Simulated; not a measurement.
Bond length: PBE against CCSD(T) for 8 species with O–H bonds (Å; each level at its own relaxed geometries; where no basis is named, def2-TZVP; correlated levels with the program's default frozen cores; DFT functionals carry a dispersion term only where D3 is named; B3LYP without a tag has the VWN-RPA local term).

```json
[
 {"species": "Li(OH), singlet", "quantity": "mean O–H bond", "PBE": "0.959"},
 {"species": "water, singlet", "quantity": "mean O–H bond", "PBE": "0.971"},
 {"species": "hydrogen peroxide, singlet", "quantity": "mean O–H bond", "PBE": "0.978"},
 {"species": "BH2(OH), singlet", "quantity": "mean O–H bond", "PBE": "0.972"},
 {"species": "hydronium, singlet", "quantity": "mean O–H bond", "PBE": "0.989"},
 {"species": "CH(OH), singlet", "quantity": "mean O–H bond", "PBE": "0.981"},
 {"species": "[H3O2]+, singlet", "quantity": "mean O–H bond", "PBE": "0.996"},
 {"species": "[BH(OH)]+, singlet", "quantity": "mean O–H bond", "PBE": "0.976"}
]
```

Problem. In which direction, and by how much, should these PBE values differ from CCSD(T)?

Solution. Over these rows PBE lies above CCSD(T) in 8 and below it in 0. Mean signed difference +0.008 Å (median +0.008), mean absolute 0.008 Å. Range: +0.007 ([BH(OH)]+, singlet) to +0.010 (CH(OH), singlet); nearest: [BH(OH)]+, singlet.

```
species                          quantity    PBE  B3LYP/6-31G*  CCSD(T)  PBE − CCSD(T)
--------------------------  -------------  -----  ------------  -------  -------------
Li(OH), singlet             mean O–H bond  0.959         0.958    0.952         +0.008
water, singlet              mean O–H bond  0.971         0.969    0.963         +0.008
hydrogen peroxide, singlet  mean O–H bond  0.978         0.974    0.969         +0.009
BH2(OH), singlet            mean O–H bond  0.972         0.969    0.965         +0.008
hydronium, singlet          mean O–H bond  0.989         0.988    0.981         +0.008
CH(OH), singlet             mean O–H bond  0.981         0.976    0.971         +0.010
[H3O2]+, singlet            mean O–H bond  0.996         0.992    0.987         +0.009
[BH(OH)]+, singlet          mean O–H bond  0.976         0.973    0.969         +0.007
```

CCSD(T) is a level with limits of its own, so these are differences from it and not errors. How the rows were picked: each rests on the lowest structure that CCSD(T) found for a species, here main-group singlets alone whose bonds of this kind lie within 0.06 Å of each other, and only if it has the bonds drawn (isomer and cluster sets apart). 10 such values of this class stand on points that pass the checks (modes over 15 cm⁻¹, clear bonding, no singlet with degenerate open orbitals and, where defined, T1 under 0.022 for singlets or 0.03 for open shells and <S²> within 0.1 of the pure value); d metals and atoms beyond krypton are not taken. For 9 of them PBE reaches like points (same bonds, angles within 12°, torsions within 30°, angle sums at three-coordinate atoms within 8°) that pass too; the other 1 are left out, so the spread may be understated. These 8, one a species, are a random draw from those not tabulated elsewhere. Differences are taken before rounding.

CH(OH), singlet: The log notes that the restricted HF determinant, a minimum among restricted ones, is lowered by spin polarisation, as is common in HF with low-lying triplets, stretched bonds or diradicals.
